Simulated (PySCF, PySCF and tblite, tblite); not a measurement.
# C₃H₉O₂+: a path driven as pyramidal inversion, and NMR exchange

How fast is pyramidal inversion in C₃H₉O₂+ (`OCCC[OH2+]`), and when do the exchanging lines merge?

Programs: PySCF 2.14.0 with density-fitted response routines of our own, and tblite 0.8.0. All values are computed, except where a source is named. Atoms count from 0 throughout.

## Step 1: The starting structure

14 atoms, charge 1, multiplicity 1; geometry from: force field or distance geometry start.

Bonds of the start (Å): C1–C2 1.53, C1–H6 1.10, C1–H7 1.08, C2–C3 1.55, C2–H8 1.10, C2–H9 1.09, C3–H10 1.10, C3–H11 1.09, C3–O4 1.41, O0–C1 1.43, O0–H5 0.98, O4–H12 1.01, O4–H13 0.98.

## Step 2: GFN2-xTB relaxation, start minimum

What the job is given:

```
{"job": {"xc": "GFN2-xTB", "basis": "xTB", "kind": "relax"}, "charge": 1, "multiplicity": 1}
O      1.130100     1.049300    -0.502500
C      1.200300    -0.372500    -0.366600
C      0.054800    -0.828900     0.534300
C     -1.298100    -0.250000     0.058100
O     -1.268700     1.157300     0.085100
H      1.974300     1.310900    -0.916100
H      2.166400    -0.633200     0.094600
H      1.144000    -0.821300    -1.348000
H      0.239700    -0.481800     1.556300
H     -0.001000    -1.920600     0.562300
H     -2.107600    -0.594400     0.723600
H     -1.529100    -0.589700    -0.950600
H     -0.388800     1.462500    -0.299500
H     -1.316900     1.511900     0.997200
```

Command:

```sh
OMP_NUM_THREADS=1 python ens_run.py task.json out
```

One launch serves the whole session.

Log:

```text
step      E/eV     max force
  0    -508.24402    1.992
  1    -508.32698    0.524
  2    -508.34138    0.346
  3    -508.34946    0.278
  4    -508.36095    0.405
  5    -508.37141    0.439
  6    -508.37857    0.275
  7    -508.38268    0.178
  8    -508.38605    0.178
  9    -508.38991    0.219
 10    -508.39439    0.240
 11    -508.39892    0.194
 12    -508.40345    0.223
 13    -508.40815    0.215
 14    -508.41247    0.180
 15    -508.41603    0.156
 16    -508.41891    0.136
 17    -508.42096    0.120
 18    -508.42225    0.103
 19    -508.42337    0.089
 20    -508.42437    0.082
 21    -508.42506    0.069
 22    -508.42533    0.098
 23    -508.42565    0.047
 24    -508.42583    0.045
 25    -508.42616    0.041
 26    -508.42634    0.045
 27    -508.42666    0.046
 28    -508.42689    0.038
 29    -508.42710    0.031
 30    -508.42723    0.032
 31    -508.42734    0.025
 32    -508.42744    0.027
 33    -508.42753    0.023
 34    -508.42758    0.015
 35    -508.42760    0.013
 36    -508.42763    0.013
 37    -508.42766    0.016
 38    -508.42769    0.016
 39    -508.42772    0.012
 40    -508.42775    0.012
 41    -508.42779    0.017
 42    -508.42784    0.019
 43    -508.42790    0.019
 44    -508.42795    0.018
 45    -508.42799    0.017
 46    -508.42803    0.016
 47    -508.42807    0.016
 48    -508.42811    0.019
 49    -508.42815    0.021
 50    -508.42818    0.017
 51    -508.42821    0.011
 52    -508.42822    0.008
 53    -508.42823    0.007
 54    -508.42824    0.005
 55    -508.42824    0.005
 56    -508.42824    0.003
 57    -508.42825    0.003
 58    -508.42825    0.003
 59    -508.42825    0.003
```

The energy fell by 0.184 eV, and the atoms moved 0.14 Å (root mean square).

## Step 3: Relaxed scan, inversion

What the job is given:

```
{"job": {"xc": "GFN2-xTB", "basis": "xTB", "coordinate": [["t", [13, 3, 12, 4], 0.3333333333333333], ["t", [3, 12, 13, 4], 0.3333333333333333], ["t", [12, 13, 3, 4], 0.3333333333333333]], "kind": "drive"}, "charge": 1, "multiplicity": 1}
O      1.202243     1.069937    -0.315056
C      1.186470    -0.373147    -0.343215
C      0.053139    -0.831370     0.572512
C     -1.277954    -0.285252     0.075421
O     -1.225325     1.173471     0.004922
H      1.784632     1.420024    -1.001701
H      2.148168    -0.750074     0.011686
H      1.019719    -0.724317    -1.365954
H      0.249389    -0.489070     1.590345
H      0.017658    -1.919023     0.585996
H     -2.109280    -0.583487     0.713517
H     -1.483065    -0.614851    -0.945789
H     -0.144128     1.340451    -0.229361
H     -1.422345     1.566235     0.874784
```

Log:

```text
point  coordinate     E/eV
  0    -30.500     -508.37956
  1    -19.800     -508.35121
  2     -9.900     -508.33825
  3     -0.000     -508.33526
  4      9.800     -508.33865
  5     19.500     -508.34290
  6     29.100     -508.34172
  7     38.400     -508.33593
```

The highest point is number 3, 1.0 kcal/mol above the first.

## Step 4: Nudged elastic band, leg 1

The job, as its differences from that of step 3:

```diff
@@ -1,2 +1,2 @@
-{"job": {"xc": "GFN2-xTB", "basis": "xTB", "coordinate": [["t", [13, 3, 12, 4], 0.3333333333333333], ["t", [3, 12, 13, 4], 0.3333333333333333], ["t", [12, 13, 3, 4], 0.3333333333333333]], "kind": "drive"}, "charge": 1, "multiplicity": 1}
+{"job": {"xc": "GFN2-xTB", "basis": "xTB", "kind": "neb"}, "charge": 1, "multiplicity": 1}
 O      1.202243     1.069937    -0.315056
```

Log:

```text
image   E - E0 / eV
  0       0.0000
  1       0.0063
  2       0.0253
  3       0.0581
  4       0.0867
  5       0.0911
  6       0.0834
```

The highest point is number 5, 2.1 kcal/mol above the first.

## Step 5: Saddle search, leg 1

What the job is given:

```
{"job": {"xc": "GFN2-xTB", "basis": "xTB", "kind": "saddle"}, "charge": 1, "multiplicity": 1}
O      1.293632     1.056014    -0.231242
C      1.180711    -0.399265    -0.388959
C      0.079845    -0.865539     0.549192
C     -1.266856    -0.258298     0.157781
O     -1.128531     1.168299     0.201066
H      1.695138     1.477834    -1.013045
H      2.145285    -0.831855    -0.119670
H      0.941731    -0.644409    -1.426421
H      0.328877    -0.569252     1.569347
H      0.010459    -1.951116     0.518138
H     -2.038642    -0.587128     0.855393
H     -1.554854    -0.565533    -0.855128
H      0.295782     1.360553    -0.067862
H     -1.982576     1.609695     0.251411
```

Log:

```text
step      E/eV     max force
  0    -508.33714   0.0387
  1    -508.33761   0.1137
  2    -508.33711   0.0397
  3    -508.33799   0.0518
  4    -508.33808   0.0696
  5    -508.33797   0.0655
  6    -508.33818   0.0510
  7    -508.33817   0.0262
  8    -508.33817   0.0033
lowest wavenumbers (cm-1): -200.3 127.8 296.4 374.0 400.8 466.4
```

Point group C1; 1 imaginary mode, 200i cm⁻¹, carried by H13, O4. Steps downhill from it reached both ends.

## Step 6: Nudged elastic band, leg 2

What the job is given:

```
{"job": {"xc": "GFN2-xTB", "basis": "xTB", "kind": "neb"}, "charge": 1, "multiplicity": 1}
O      1.279919     1.053909    -0.210275
C      1.170598    -0.395481    -0.393616
C      0.089334    -0.880369     0.559532
C     -1.259874    -0.257268     0.208679
O     -1.113451     1.168567     0.318902
H      1.687006     1.490468    -0.978843
H      2.141278    -0.833078    -0.154692
H      0.911422    -0.621985    -1.430753
H      0.358968    -0.605821     1.580151
H      0.015056    -1.964609     0.506426
H     -2.028960    -0.602373     0.903215
H     -1.557978    -0.523561    -0.811643
H      0.255594     1.347445    -0.018712
H     -1.927109     1.624364     0.072439
```

Log:

```text
image   E - E0 / eV
  0       0.0000
  1       0.0011
  2       0.0056
  3       0.0150
  4       0.0072
  5       0.0014
  6       0.0000
```

The highest point is number 3, 0.3 kcal/mol above the first.

## Step 7: Saddle search, leg 2

What the job is given:

```
{"job": {"xc": "GFN2-xTB", "basis": "xTB", "kind": "saddle"}, "charge": 1, "multiplicity": 1}
O      1.247065     1.051520    -0.251621
C      1.173286    -0.391055    -0.405173
C      0.097740    -0.892696     0.551784
C     -1.246960    -0.259981     0.212305
O     -1.095540     1.173728     0.396125
H      1.644888     1.470335    -1.028593
H      2.150437    -0.813143    -0.160052
H      0.923183    -0.644077    -1.439128
H      0.369372    -0.632932     1.575556
H      0.023102    -1.975907     0.483108
H     -2.032408    -0.611147     0.883969
H     -1.530333    -0.479487    -0.821201
H      0.071514     1.332498     0.055557
H     -1.795347     1.672344    -0.052635
```

Log:

```text
step      E/eV     max force
  0    -508.32990   0.0533
  1    -508.33193   0.0896
  2    -508.33205   0.0090
  3    -508.33205   0.0022
lowest wavenumbers (cm-1): -537.8 137.6 305.5 388.7 440.8 471.2
```

Point group Cs; 1 imaginary mode, 538i cm⁻¹, carried by H12, H5, H13. Steps downhill from it reached both ends.

## Step 8: DFT refinement, start: B3LYP-D3(BJ)/def2-SVP

What the job is given:

```
{"job": {"xc": "B3LYP", "basis": "def2-SVP", "kind": "refine"}, "charge": 1, "multiplicity": 1}
O      1.202243     1.069937    -0.315056
C      1.186470    -0.373147    -0.343215
C      0.053139    -0.831370     0.572512
C     -1.277954    -0.285252     0.075421
O     -1.225325     1.173471     0.004922
H      1.784632     1.420024    -1.001701
H      2.148168    -0.750074     0.011686
H      1.019719    -0.724317    -1.365954
H      0.249389    -0.489070     1.590345
H      0.017658    -1.919023     0.585996
H     -2.109280    -0.583487     0.713517
H     -1.483065    -0.614851    -0.945789
H     -0.144128     1.340451    -0.229361
H     -1.422345     1.566235     0.874784
```

Log:

```text
step      E/eV     max force
  0     -7339.54904   1.0612
  1     -7339.63264   0.1855
  2     -7339.63663   0.0854
  3     -7339.63724   0.0416
  4     -7339.63733   0.0342
  5     -7339.63736   0.0102
```

Wall time 62 s (1 thread of Arm Neoverse N1, shared host); peak memory 0.56 GiB.

Gain 0.088 eV; displacement 0.06 Å root mean square.

DFT refinement, saddle of leg 1: B3LYP-D3(BJ)/def2-SVP:

What the job is given:

```
{"job": {"xc": "B3LYP", "basis": "def2-SVP", "kind": "refine"}, "charge": 1, "multiplicity": 1}
O      1.307017     1.056034    -0.194827
C      1.172999    -0.391757    -0.397581
C      0.080736    -0.865467     0.546928
C     -1.272961    -0.267439     0.162607
O     -1.133669     1.159703     0.118127
H      1.733573     1.491357    -0.954857
H      2.136417    -0.845253    -0.159681
H      0.911855    -0.600789    -1.437427
H      0.337999    -0.569836     1.565155
H      0.016158    -1.951329     0.515282
H     -2.025189    -0.555227     0.898926
H     -1.590495    -0.626418    -0.823333
H      0.307930     1.363204    -0.054954
H     -1.982370     1.603216     0.215636
```

Log:

```text
step      E/eV     max force
  0     -7339.51097   1.2208
  1     -7339.59479   0.3793
  2     -7339.59407   0.6345
  3     -7339.60247   0.3500
  4     -7339.60383   0.3806
  5     -7339.60329   0.7360
  6     -7339.60923   0.1220
  7     -7339.61272   0.0974
  8     -7339.61220   0.2230
  9     -7339.61220   0.0648
 10     -7339.61140   0.1310
 11     -7339.61206   0.0318
 12     -7339.61185   0.0489
 13     -7339.61161   0.0286
 14     -7339.61115   0.0868
 15     -7339.61150   0.0266
 16     -7339.61129   0.0353
 17     -7339.61112   0.0467
 18     -7339.61090   0.0641
 19     -7339.61083   0.0310
 20     -7339.61088   0.0651
 21     -7339.61086   0.0217
 22     -7339.61089   0.0112
```

Run time: 3.9 min. Hardware: 1 thread of Arm Neoverse N1, shared host; peak memory 0.56 GiB.

Gain 0.100 eV; displacement 0.10 Å root mean square.

DFT refinement, minimum 1: B3LYP-D3(BJ)/def2-SVP:

What the job is given:

```
{"job": {"xc": "B3LYP", "basis": "def2-SVP", "kind": "refine"}, "charge": 1, "multiplicity": 1}
O      1.279919     1.053909    -0.210275
C      1.170598    -0.395481    -0.393616
C      0.089334    -0.880369     0.559532
C     -1.259874    -0.257268     0.208679
O     -1.113451     1.168567     0.318902
H      1.687006     1.490468    -0.978843
H      2.141278    -0.833078    -0.154692
H      0.911422    -0.621985    -1.430753
H      0.358968    -0.605821     1.580151
H      0.015056    -1.964609     0.506426
H     -2.028960    -0.602373     0.903215
H     -1.557978    -0.523561    -0.811643
H      0.255594     1.347445    -0.018712
H     -1.927109     1.624364     0.072439
```

Log:

```text
step      E/eV     max force
  0     -7339.54109   1.1616
  1     -7339.61967   0.3818
  2     -7339.62656   0.4012
  3     -7339.63524   0.2100
  4     -7339.63600   0.2281
  5     -7339.63773   0.0407
  6     -7339.63797   0.0569
  7     -7339.63812   0.0368
  8     -7339.63821   0.0225
  9     -7339.63823   0.0136
```

It took 1.7 min on 1 thread of Arm Neoverse N1, shared host; peak memory 0.56 GiB.

Relaxing gained 0.097 eV and moved the atoms by 0.08 Å on average (rms).

## Step 9: DFT refinement, saddle of leg 2: B3LYP-D3(BJ)/def2-SVP

What the job is given:

```
{"job": {"xc": "B3LYP", "basis": "def2-SVP", "kind": "refine"}, "charge": 1, "multiplicity": 1}
O      1.249419     1.051958    -0.237647
C      1.168149    -0.387613    -0.411154
C      0.097411    -0.891711     0.549348
C     -1.251470    -0.263448     0.219286
O     -1.099443     1.172483     0.374616
H      1.697915     1.478912    -0.983036
H      2.142558    -0.820329    -0.176354
H      0.908535    -0.625442    -1.446812
H      0.376905    -0.629179     1.570389
H      0.024337    -1.975133     0.482237
H     -2.024740    -0.606515     0.909367
H     -1.552960    -0.498980    -0.805504
H      0.074354     1.335807     0.023197
H     -1.810969     1.659192    -0.067933
```

Log:

```text
step      E/eV     max force
  0     -7339.54167   0.9791
  1     -7339.63119   0.5100
  2     -7339.61706   0.5422
  3     -7339.63696   0.1407
  4     -7339.63744   0.1719
  5     -7339.63793   0.0461
  6     -7339.63793   0.0499
  7     -7339.63788   0.0693
  8     -7339.63146   0.5150
  9     -7339.63784   0.0778
 10     -7339.63779   0.0535
 11     -7339.63805   0.0085
```

Wall time 2 min (1 thread of Arm Neoverse N1, shared host); peak memory 0.56 GiB.

Relaxing gained 0.096 eV and moved the atoms by 0.06 Å on average (rms).

**DFT refinement, end: B3LYP-D3(BJ)/def2-SVP**

What the job is given:

```
{"job": {"xc": "B3LYP", "basis": "def2-SVP", "kind": "refine"}, "charge": 1, "multiplicity": 1}
O      1.232425     1.045055    -0.290522
C      1.168606    -0.385165    -0.420549
C      0.106630    -0.882892     0.557278
C     -1.248833    -0.272041     0.237382
O     -1.113873     1.175813     0.415544
H      1.864149     1.425268    -0.912516
H      2.140694    -0.820239    -0.178300
H      0.907025    -0.654367    -1.450013
H      0.394341    -0.608013     1.572890
H      0.040852    -1.967596     0.502960
H     -2.018515    -0.619632     0.928435
H     -1.549609    -0.495521    -0.789157
H     -0.103155     1.363947     0.076290
H     -1.799613     1.670019    -0.066666
```

Log:

```text
step      E/eV     max force
  0     -7339.54151   1.1595
  1     -7339.62005   0.3799
  2     -7339.62656   0.3973
  3     -7339.63536   0.2078
  4     -7339.63613   0.2238
  5     -7339.63782   0.0448
  6     -7339.63801   0.0569
  7     -7339.63818   0.0377
  8     -7339.63826   0.0234
  9     -7339.63828   0.0117
```

Wall time 1.7 min (1 thread of Arm Neoverse N1, shared host); peak memory 0.56 GiB.

Relaxing gained 0.097 eV and moved the atoms by 0.08 Å on average (rms).

## Step 10: Shieldings, start: BP86/pcSseg-1 in chloroform

What the job is given:

```
{"job": {"kind": "nmr", "xc": "BP86", "basis": "pcSseg-1", "solvent": "chloroform", "pop": false}, "charge": 1, "multiplicity": 1}
O      1.151206     1.062079    -0.356465
C      1.207681    -0.397809    -0.338528
C      0.058030    -0.854891     0.550697
C     -1.281401    -0.301114     0.089593
O     -1.191226     1.185791     0.014659
H      1.746819     1.462069    -1.010535
H      2.181140    -0.710274     0.064509
H      1.100287    -0.776623    -1.367959
H      0.252331    -0.562778     1.596244
H      0.005834    -1.955330     0.535718
H     -2.113551    -0.546576     0.761022
H     -1.542513    -0.606710    -0.932406
H     -0.109831     1.378292    -0.219278
H     -1.465484     1.623400     0.840835
```

Log:

```text
coarse grid: 11016 points
cycle   1  E = -269.8034340264  dE =  5.716e-01  |g| = 7.021e-01  |ddm| = 3.028e+00
cycle   2  E = -269.6690848809  dE =  1.343e-01  |g| = 1.113e+00  |ddm| = 1.001e+00
cycle   3  E = -269.8833394651  dE = -2.143e-01  |g| = 1.256e-01  |ddm| = 7.132e-01
cycle   4  E = -269.8863210489  dE = -2.982e-03  |g| = 3.921e-02  |ddm| = 1.065e-01
cycle   5  E = -269.8866496634  dE = -3.286e-04  |g| = 1.068e-02  |ddm| = 3.131e-02
cycle   6  E = -269.8866674734  dE = -1.781e-05  |g| = 4.675e-03  |ddm| = 8.299e-03
cycle   7  E = -269.8866713056  dE = -3.832e-06  |g| = 9.209e-04  |ddm| = 2.973e-03
final grid: 104392 points
cycle   8  E = -269.9597255854  dE = -5.683e-05  |g| = 1.289e-02  |ddm| = 2.558e-02
cycle   9  E = -269.9596528208  dE =  7.276e-05  |g| = 2.378e-02  |ddm| = 1.954e-02
cycle  10  E = -269.9597556291  dE = -1.028e-04  |g| = 1.168e-03  |ddm| = 1.278e-02
cycle  11  E = -269.9597559775  dE = -3.484e-07  |g| = 5.563e-04  |ddm| = 1.046e-03
cycle  12  E = -269.9597559096  dE =  6.793e-08  |g| = 1.398e-04  |ddm| = 3.684e-04
cycle  13  E = -269.9597559128  dE = -3.279e-09  |g| = 3.009e-05  |ddm| = 9.666e-05
cycle  14  E = -269.9597559130  dE = -1.752e-10  |g| = 2.787e-06  |ddm| = 2.070e-05
converged SCF energy = -269.9597559130

GIAO shielding tensors (ppm)
atom      isotropic    diamagn.    paramagn.     s11        s22        s33       span
  0 O      284.080     393.729    -109.648    242.063    264.107    346.071    104.009
  1 C      102.727     245.337    -142.610     68.425     89.461    150.296     81.872
  2 C      150.366     249.126     -98.760    138.354    154.003    158.741     20.387
  3 C       96.352     246.448    -150.095     51.358     85.707    151.992    100.634
  4 O      267.709     391.623    -123.914    241.464    262.774    298.890     57.426
  5 H       27.844      29.308      -1.465     19.047     22.667     41.816     22.769
  6 H       26.380      27.472      -1.092     21.989     25.643     31.509      9.520
  7 H       26.337      28.992      -2.654     22.492     25.537     30.983      8.491
  8 H       28.556      29.672      -1.116     24.946     27.160     33.562      8.616
  9 H       29.287      28.187       1.100     25.597     26.276     35.988     10.392
 10 H       26.213      27.622      -1.409     22.000     25.765     30.873      8.872
 11 H       26.174      28.365      -2.192     21.995     25.985     30.541      8.546
 12 H       13.662      22.500      -8.838     -4.896      4.630     41.254     46.150
 13 H       26.802      29.014      -2.212     19.569     21.836     39.003     19.434
```

Wall time 14 s (1 thread of Arm Neoverse N1, shared host); peak memory 0.66 GiB.

This run: HOMO -8.78 eV, LUMO -1.26 eV.

[end of part 1 of 2]
